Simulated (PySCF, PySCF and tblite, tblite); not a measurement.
# C4H7O−: a scan of pyramidal angle, part 3 of 4

PySCF and tblite. Atoms count from 0.

## Step 14: Couplings, coordinate held at 54.3: B3LYP/6-31G*+pcJ-1

Job settings and geometry (Å):

```
{"job": {"kind": "j", "xc": "B3LYP", "basis": {"default": "6-31G*", "H": "pcJ-1"}, "nuclei": ["H"], "every": 1, "pop": false}, "charge": -1, "multiplicity": 1}
C     -1.349049    -0.081028     0.385263
C     -0.157645     0.478902    -0.411680
C      0.989755    -0.486124    -0.582444
C      1.831560     0.450288     0.407581
O      0.572152     1.430241     0.285384
H     -0.990295    -0.502104     1.322942
H     -1.854814    -0.861255    -0.187161
H     -2.059326     0.714685     0.612544
H     -0.569804     0.896093    -1.365261
H      0.789766    -1.524572    -0.278429
H      1.379268    -0.508411    -1.611954
H      1.435079    -0.031999     1.367197
```

The program printed:

```text
coarse grid: 9776 points
cycle   1  E = -231.6106074857  dE =  4.924e-01  |g| = 8.139e-01  |ddm| = 2.947e+00
cycle   2  E = -230.5506695075  dE =  1.060e+00  |g| = 2.145e+00  |ddm| = 8.008e+00
cycle   3  E = -231.7510283015  dE = -1.200e+00  |g| = 2.990e-01  |ddm| = 7.643e+00
cycle   4  E = -231.7702648750  dE = -1.924e-02  |g| = 1.266e-01  |ddm| = 4.173e-01
cycle   5  E = -231.7741910704  dE = -3.926e-03  |g| = 2.620e-02  |ddm| = 1.523e-01
cycle   6  E = -231.7743366006  dE = -1.455e-04  |g| = 1.061e-02  |ddm| = 4.038e-02
cycle   7  E = -231.7743619228  dE = -2.532e-05  |g| = 2.002e-03  |ddm| = 1.218e-02
cycle   8  E = -231.7743630989  dE = -1.176e-06  |g| = 5.885e-04  |ddm| = 4.289e-03
final grid: 93648 points
cycle   9  E = -231.7355995320  dE = -2.603e-05  |g| = 5.863e-03  |ddm| = 2.048e-02
cycle  10  E = -231.7355899642  dE =  9.568e-06  |g| = 8.896e-03  |ddm| = 1.370e-02
cycle  11  E = -231.7356078304  dE = -1.787e-05  |g| = 1.340e-03  |ddm| = 8.255e-03
cycle  12  E = -231.7356081992  dE = -3.688e-07  |g| = 1.804e-04  |ddm| = 1.625e-03
cycle  13  E = -231.7356082063  dE = -7.068e-09  |g| = 4.394e-05  |ddm| = 2.741e-04
cycle  14  E = -231.7356082067  dE = -3.922e-10  |g| = 1.695e-05  |ddm| = 6.270e-05
converged SCF energy = -231.7356082067

Indirect spin-spin couplings (Hz)
  i      j    bonds     total        FC       PSO       DSO        SD
  5 H    6 H    2    -11.701   -11.271     2.090    -2.520         -
  5 H    7 H    2    -11.996   -11.602     2.057    -2.452         -
  5 H    8 H    3     11.664    12.576     1.814    -2.726         -
  5 H   10 H    4     -0.770    -0.228     1.139    -1.681         -
  5 H   11 H    5      0.354    -0.266    -1.653     2.273         -
  6 H    7 H    2    -11.250   -10.842     2.227    -2.635         -
  6 H    8 H    3      1.983     1.980     0.224    -0.220         -
  6 H    9 H    4      0.384     0.134    -0.506     0.756         -
  6 H   10 H    4     -0.489    -0.238     0.529    -0.780         -
  6 H   11 H    5     -0.328    -0.042     0.545    -0.832         -
  7 H    8 H    3      4.285     4.306     0.242    -0.263         -
  7 H    9 H    4      0.241     0.734     1.129    -1.621         -
  7 H   11 H    5     -0.265    -0.007     0.463    -0.722         -
  8 H    9 H    3      2.727     3.361     1.305    -1.939         -
  8 H   10 H    3      8.883     8.705    -0.146     0.324         -
  8 H   11 H    4     -1.844    -0.935     1.510    -2.419         -
  9 H   10 H    2     -7.807    -7.653     1.928    -2.082         -
  9 H   11 H    3     10.473    10.070    -0.244     0.647         -
 10 H   11 H    3     12.411    13.285     1.581    -2.455         -
```

Wall time 9.3 s (1 thread of Arm Neoverse V1, shared host); peak memory 0.66 GiB.

In short: HOMO 1.93 eV, LUMO 5.69 eV.

## Step 15: Couplings, coordinate held at -0.1: B3LYP/6-31G*+pcJ-1

Job settings and geometry (Å):

```
{"job": {"kind": "j", "xc": "B3LYP", "basis": {"default": "6-31G*", "H": "pcJ-1"}, "nuclei": ["H"], "every": 1, "pop": false}, "charge": -1, "multiplicity": 1}
C     -1.493505    -0.092048     0.273005
C     -0.199692     0.475245    -0.315273
C      0.943238    -0.528203    -0.452667
C      1.636670     0.327658     0.493666
O      0.478286     1.327684     0.579057
H     -1.261663    -0.601590     1.205650
H     -1.947329    -0.802102    -0.420903
H     -2.204083     0.709519     0.480435
H     -0.451520     1.008330    -1.257593
H      0.648094    -1.598285    -0.173393
H      1.325470    -0.650301    -1.530115
H      2.547841     0.426790     1.032028
```

The program printed:

```text
coarse grid: 9776 points
cycle   1  E = -231.5733423985  dE =  6.594e-01  |g| = 8.087e-01  |ddm| = 3.048e+00
cycle   2  E = -230.3415764484  dE =  1.232e+00  |g| = 2.005e+00  |ddm| = 1.043e+01
cycle   3  E = -231.7000581189  dE = -1.358e+00  |g| = 3.839e-01  |ddm| = 1.032e+01
cycle   4  E = -231.7394686589  dE = -3.941e-02  |g| = 1.188e-01  |ddm| = 5.044e-01
cycle   5  E = -231.7438014006  dE = -4.333e-03  |g| = 3.310e-02  |ddm| = 3.106e-01
cycle   6  E = -231.7440497322  dE = -2.483e-04  |g| = 1.294e-02  |ddm| = 7.158e-02
cycle   7  E = -231.7440876772  dE = -3.795e-05  |g| = 3.660e-03  |ddm| = 1.878e-02
cycle   8  E = -231.7440905589  dE = -2.882e-06  |g| = 1.298e-03  |ddm| = 8.055e-03
final grid: 93648 points
cycle   9  E = -231.7044092787  dE = -2.481e-05  |g| = 4.703e-03  |ddm| = 1.912e-02
cycle  10  E = -231.7044049906  dE =  4.288e-06  |g| = 6.380e-03  |ddm| = 1.087e-02
cycle  11  E = -231.7044148303  dE = -9.840e-06  |g| = 8.667e-04  |ddm| = 6.279e-03
cycle  12  E = -231.7044149670  dE = -1.367e-07  |g| = 2.164e-04  |ddm| = 1.147e-03
cycle  13  E = -231.7044149766  dE = -9.566e-09  |g| = 5.039e-05  |ddm| = 4.031e-04
cycle  14  E = -231.7044149772  dE = -6.033e-10  |g| = 1.562e-05  |ddm| = 1.099e-04
converged SCF energy = -231.7044149772

Indirect spin-spin couplings (Hz)
  i      j    bonds     total        FC       PSO       DSO        SD
  5 H    6 H    2    -12.116   -11.664     2.094    -2.546         -
  5 H    7 H    2    -11.785   -11.370     2.071    -2.486         -
  5 H    8 H    3     11.069    11.979     1.857    -2.767         -
  5 H   10 H    4     -0.509    -0.074     1.048    -1.483         -
  6 H    7 H    2    -11.235   -10.812     2.215    -2.638         -
  6 H    8 H    3      1.804     1.815     0.296    -0.307         -
  6 H   10 H    4     -0.495    -0.358     0.312    -0.449         -
  6 H   11 H    5     -0.549    -0.051     1.093    -1.590         -
  7 H    8 H    3      4.021     4.041     0.266    -0.286         -
  7 H   10 H    4     -0.372     0.122     1.154    -1.648         -
  7 H   11 H    5     -0.366     0.095     1.069    -1.529         -
  8 H    9 H    3      3.086     3.737     1.305    -1.956         -
  8 H   10 H    3      7.553     7.358    -0.177     0.371         -
  8 H   11 H    4      1.582     2.319     1.544    -2.281         -
  9 H   10 H    2     -0.162    -0.085     1.199    -1.276         -
  9 H   11 H    3     -3.381    -2.886     1.174    -1.669         -
 10 H   11 H    3     -3.794    -3.253     1.178    -1.719         -
```

Wall time 9.4 s (1 thread of Arm Neoverse V1, shared host); peak memory 0.68 GiB.

In short: HOMO 3.75 eV, LUMO 5.85 eV.

## Step 16: Couplings, coordinate held at -54.4: B3LYP/6-31G*+pcJ-1

Job settings and geometry (Å):

```
{"job": {"kind": "j", "xc": "B3LYP", "basis": {"default": "6-31G*", "H": "pcJ-1"}, "nuclei": ["H"], "every": 1, "pop": false}, "charge": -1, "multiplicity": 1}
C     -1.538381    -0.071301     0.162537
C     -0.105027     0.412505    -0.096741
C      0.955450    -0.641497    -0.284872
C      1.861713     0.215243     0.719532
O      0.501606     1.003552     1.002273
H     -1.541557    -0.752307     1.011922
H     -1.923493    -0.591782    -0.716635
H     -2.189314     0.773391     0.391616
H     -0.144581     1.121828    -0.963994
H      0.647387    -1.610937     0.135135
H      1.308298    -0.812652    -1.313227
H      2.199833     0.969253    -0.077255
```

The program printed:

```text
coarse grid: 9776 points
cycle   1  E = -231.6129923329  dE =  4.975e-01  |g| = 8.128e-01  |ddm| = 2.941e+00
cycle   2  E = -230.7430669078  dE =  8.699e-01  |g| = 2.034e+00  |ddm| = 6.353e+00
cycle   3  E = -231.7559579666  dE = -1.013e+00  |g| = 2.922e-01  |ddm| = 5.831e+00
cycle   4  E = -231.7734001319  dE = -1.744e-02  |g| = 1.204e-01  |ddm| = 3.737e-01
cycle   5  E = -231.7769209003  dE = -3.521e-03  |g| = 2.406e-02  |ddm| = 1.472e-01
cycle   6  E = -231.7770493022  dE = -1.284e-04  |g| = 8.249e-03  |ddm| = 3.577e-02
cycle   7  E = -231.7770651736  dE = -1.587e-05  |g| = 1.668e-03  |ddm| = 9.960e-03
cycle   8  E = -231.7770659797  dE = -8.060e-07  |g| = 4.934e-04  |ddm| = 3.469e-03
final grid: 93648 points
cycle   9  E = -231.7377781329  dE = -2.543e-05  |g| = 5.624e-03  |ddm| = 2.187e-02
cycle  10  E = -231.7377703342  dE =  7.799e-06  |g| = 8.237e-03  |ddm| = 1.292e-02
cycle  11  E = -231.7377858373  dE = -1.550e-05  |g| = 1.312e-03  |ddm| = 7.601e-03
cycle  12  E = -231.7377861829  dE = -3.456e-07  |g| = 1.873e-04  |ddm| = 1.614e-03
cycle  13  E = -231.7377861905  dE = -7.620e-09  |g| = 5.144e-05  |ddm| = 3.033e-04
cycle  14  E = -231.7377861911  dE = -6.096e-10  |g| = 1.616e-05  |ddm| = 7.082e-05
converged SCF energy = -231.7377861911

Indirect spin-spin couplings (Hz)
  i      j    bonds     total        FC       PSO       DSO        SD
  5 H    6 H    2    -11.720   -11.268     2.128    -2.580         -
  5 H    7 H    2    -11.707   -11.292     2.101    -2.516         -
  5 H    8 H    3     10.727    11.634     1.816    -2.723         -
  5 H    9 H    4      0.207    -0.270    -1.029     1.506         -
  5 H   10 H    4     -0.498    -0.070     0.939    -1.367         -
  5 H   11 H    5     -0.316     0.194     1.048    -1.558         -
  6 H    7 H    2    -11.736   -11.309     2.223    -2.649         -
  6 H    8 H    3      1.717     1.721     0.227    -0.231         -
  6 H   10 H    4     -0.265    -0.181     0.092    -0.176         -
  6 H   11 H    5     -0.362     0.015     0.889    -1.265         -
  7 H    8 H    3      4.052     4.073     0.191    -0.212         -
  7 H    9 H    4     -0.217     0.262     1.092    -1.571         -
  7 H   10 H    4     -0.889    -0.364     1.132    -1.657         -
  7 H   11 H    5     -0.455    -0.061     0.903    -1.298         -
  8 H    9 H    3      7.248     8.087     1.645    -2.484         -
  8 H   10 H    3      6.430     6.258    -0.049     0.222         -
  8 H   11 H    4     -0.473    -0.659    -0.746     0.932         -
  9 H   10 H    2     -7.868    -7.701     1.928    -2.096         -
  9 H   11 H    3     12.036    12.933     1.615    -2.512         -
 10 H   11 H    3      8.562     8.224    -0.079     0.417         -
```

It took 9.5 s on 1 thread of Arm Neoverse V1, shared host; peak memory 0.68 GiB.

Key values: HOMO 1.91 eV, LUMO 5.69 eV.

## Step 17: Couplings, coordinate held at 38.1: B3LYP/6-31G*+pcJ-1

Job settings and geometry (Å):

```
{"job": {"kind": "j", "xc": "B3LYP", "basis": {"default": "6-31G*", "H": "pcJ-1"}, "nuclei": ["H"], "every": 1, "pop": false}, "charge": -1, "multiplicity": 1}
C     -1.484401    -0.101313     0.278063
C     -0.193770     0.477093    -0.313372
C      0.956536    -0.510901    -0.500339
C      1.773887     0.525653     0.266819
O      0.491496     1.327167     0.567689
H     -1.257910    -0.632351     1.201586
H     -1.944498    -0.795801    -0.427843
H     -2.192055     0.697494     0.504375
H     -0.465601     1.014056    -1.251273
H      0.717882    -1.508080    -0.056216
H      1.270558    -0.689068    -1.540073
H      2.331491     0.207753     1.184727
```

The program printed:

```text
coarse grid: 9776 points
cycle   1  E = -231.6027218373  dE =  5.637e-01  |g| = 8.068e-01  |ddm| = 2.978e+00
cycle   2  E = -230.3866702647  dE =  1.216e+00  |g| = 2.024e+00  |ddm| = 9.887e+00
cycle   3  E = -231.7295405892  dE = -1.343e+00  |g| = 3.742e-01  |ddm| = 9.700e+00
cycle   4  E = -231.7670975842  dE = -3.756e-02  |g| = 1.080e-01  |ddm| = 4.972e-01
cycle   5  E = -231.7705769466  dE = -3.479e-03  |g| = 2.784e-02  |ddm| = 2.624e-01
cycle   6  E = -231.7707490187  dE = -1.721e-04  |g| = 1.057e-02  |ddm| = 4.824e-02
cycle   7  E = -231.7707738612  dE = -2.484e-05  |g| = 2.948e-03  |ddm| = 1.395e-02
cycle   8  E = -231.7707758366  dE = -1.975e-06  |g| = 9.188e-04  |ddm| = 5.592e-03
final grid: 93648 points
cycle   9  E = -231.7314009435  dE = -2.370e-05  |g| = 5.051e-03  |ddm| = 1.843e-02
cycle  10  E = -231.7313955649  dE =  5.379e-06  |g| = 7.011e-03  |ddm| = 1.315e-02
cycle  11  E = -231.7314073934  dE = -1.183e-05  |g| = 9.696e-04  |ddm| = 6.943e-03
cycle  12  E = -231.7314075720  dE = -1.786e-07  |g| = 1.959e-04  |ddm| = 1.240e-03
cycle  13  E = -231.7314075801  dE = -8.140e-09  |g| = 6.138e-05  |ddm| = 4.659e-04
cycle  14  E = -231.7314075810  dE = -8.408e-10  |g| = 1.827e-05  |ddm| = 9.214e-05
converged SCF energy = -231.7314075810

Indirect spin-spin couplings (Hz)
  i      j    bonds     total        FC       PSO       DSO        SD
  5 H    6 H    2    -11.947   -11.507     2.106    -2.546         -
  5 H    7 H    2    -11.800   -11.391     2.076    -2.485         -
  5 H    8 H    3     11.362    12.276     1.833    -2.747         -
  5 H   10 H    4     -0.451     0.005     1.027    -1.482         -
  6 H    7 H    2    -11.680   -11.238     2.193    -2.635         -
  6 H    8 H    3      1.978     1.958     0.266    -0.246         -
  6 H    9 H    4     -0.252    -0.437    -0.357     0.543         -
  6 H   10 H    4     -0.309    -0.174     0.267    -0.402         -
  6 H   11 H    5     -0.557    -0.157     0.916    -1.316         -
  7 H    8 H    3      4.037     4.053     0.254    -0.269         -
  7 H    9 H    4      0.224     0.714     1.077    -1.567         -
  7 H   10 H    4     -0.475     0.043     1.175    -1.692         -
  7 H   11 H    5     -0.474    -0.077     0.882    -1.278         -
  8 H    9 H    3      4.446     5.168     1.475    -2.197         -
  8 H   10 H    3      6.682     6.522    -0.107     0.266         -
  8 H   11 H    4     -1.407    -0.546     1.549    -2.411         -
  9 H   10 H    2     -6.131    -5.967     1.780    -1.945         -
  9 H   11 H    3     12.193    12.097     0.469    -0.373         -
 10 H   11 H    3      5.826     6.585     1.276    -2.034         -
```

It took 9.3 s on 1 thread of Arm Neoverse V1, shared host; peak memory 0.68 GiB.

This run: HOMO 3.16 eV, LUMO 5.76 eV.

## Step 18: Couplings, coordinate held at -38.1: B3LYP/6-31G*+pcJ-1

Job settings and geometry (Å):

```
{"job": {"kind": "j", "xc": "B3LYP", "basis": {"default": "6-31G*", "H": "pcJ-1"}, "nuclei": ["H"], "every": 1, "pop": false}, "charge": -1, "multiplicity": 1}
C     -1.507521    -0.083857     0.260699
C     -0.185418     0.460463    -0.293415
C      0.931742    -0.576019    -0.406742
C      1.555129     0.190106     0.757813
O      0.484343     1.291914     0.617357
H     -1.307821    -0.602778     1.194924
H     -1.961535    -0.776665    -0.450522
H     -2.201899     0.734562     0.455446
H     -0.414225     1.002584    -1.241465
H      0.636222    -1.613034    -0.184743
H      1.399532    -0.582239    -1.422182
H      2.604343     0.569708     0.662300
```

The program printed:

```text
coarse grid: 9776 points
cycle   1  E = -231.6011146910  dE =  5.647e-01  |g| = 8.108e-01  |ddm| = 2.984e+00
cycle   2  E = -230.3488632067  dE =  1.252e+00  |g| = 2.012e+00  |ddm| = 1.020e+01
cycle   3  E = -231.7255580621  dE = -1.377e+00  |g| = 3.872e-01  |ddm| = 1.008e+01
cycle   4  E = -231.7643132431  dE = -3.876e-02  |g| = 1.224e-01  |ddm| = 4.521e-01
cycle   5  E = -231.7686486912  dE = -4.335e-03  |g| = 3.426e-02  |ddm| = 2.479e-01
cycle   6  E = -231.7689219897  dE = -2.733e-04  |g| = 9.814e-03  |ddm| = 5.621e-02
cycle   7  E = -231.7689430801  dE = -2.109e-05  |g| = 3.180e-03  |ddm| = 1.213e-02
cycle   8  E = -231.7689457987  dE = -2.719e-06  |g| = 6.323e-04  |ddm| = 6.251e-03
final grid: 93648 points
cycle   9  E = -231.7297040762  dE = -2.528e-05  |g| = 5.473e-03  |ddm| = 1.876e-02
cycle  10  E = -231.7296974501  dE =  6.626e-06  |g| = 7.677e-03  |ddm| = 1.307e-02
cycle  11  E = -231.7297115792  dE = -1.413e-05  |g| = 9.920e-04  |ddm| = 7.522e-03
cycle  12  E = -231.7297117631  dE = -1.839e-07  |g| = 2.200e-04  |ddm| = 1.221e-03
cycle  13  E = -231.7297117728  dE = -9.724e-09  |g| = 5.274e-05  |ddm| = 3.303e-04
cycle  14  E = -231.7297117734  dE = -6.348e-10  |g| = 1.589e-05  |ddm| = 8.735e-05
converged SCF energy = -231.7297117734

Indirect spin-spin couplings (Hz)
  i      j    bonds     total        FC       PSO       DSO        SD
  5 H    6 H    2    -11.757   -11.292     2.104    -2.569         -
  5 H    7 H    2    -11.980   -11.559     2.071    -2.492         -
  5 H    8 H    3     11.417    12.342     1.830    -2.755         -
  5 H    9 H    4      0.193    -0.176    -0.787     1.156         -
  5 H   10 H    4     -0.669    -0.172     1.111    -1.609         -
  5 H   11 H    5     -0.490    -0.012     0.825    -1.304         -
  6 H    7 H    2    -11.148   -10.735     2.217    -2.630         -
  6 H    8 H    3      1.814     1.825     0.269    -0.280         -
  6 H    9 H    4      0.365     0.130    -0.491     0.726         -
  6 H   10 H    4     -0.375    -0.175     0.426    -0.625         -
  6 H   11 H    5     -0.712    -0.191     1.070    -1.591         -
  7 H    8 H    3      4.471     4.482     0.248    -0.260         -
  7 H    9 H    4     -0.170     0.325     1.111    -1.606         -
  7 H   10 H    4     -0.459     0.063     1.186    -1.707         -
  7 H   11 H    5     -0.635    -0.133     1.082    -1.585         -
  8 H    9 H    3      4.229     4.898     1.341    -2.010         -
  8 H   10 H    3     10.959    10.732    -0.172     0.400         -
  8 H   11 H    4     -0.699    -0.112     0.975    -1.562         -
  9 H   10 H    2     -4.502    -4.341     1.779    -1.939         -
  9 H   11 H    3      5.481     6.215     1.271    -2.004         -
 10 H   11 H    3     12.175    12.128     0.488    -0.441         -
```

Wall time 9.3 s (1 thread of Arm Neoverse V1, shared host); peak memory 0.68 GiB.

Key values: HOMO 3.27 eV, LUMO 5.78 eV.

[end of part 3 of 4]
